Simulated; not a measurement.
For α-phase B, rVV10 (PAW) gives:

| Item | Result |
|---|---|
| lattice constant a | 4.908 Å |
| lattice parameter c | 12.533 Å |

Question: What does r²SCAN (plane waves, PAW) give for the same quantities?

Answer: 
- lattice constant a: 4.899 Å (falls by 0.2 %)
- lattice parameter c: 12.514 Å (decreases by 0.2 %)

Changes are worked out from the printed values.

Unless a cell is named, each level is at its own relaxed cell (rVV10 7.26, r²SCAN 7.22 Å³/atom).

The program's density-functional and Hartree–Fock values are scalar-relativistic unless marked +SOC, with PAW data made under PBE.
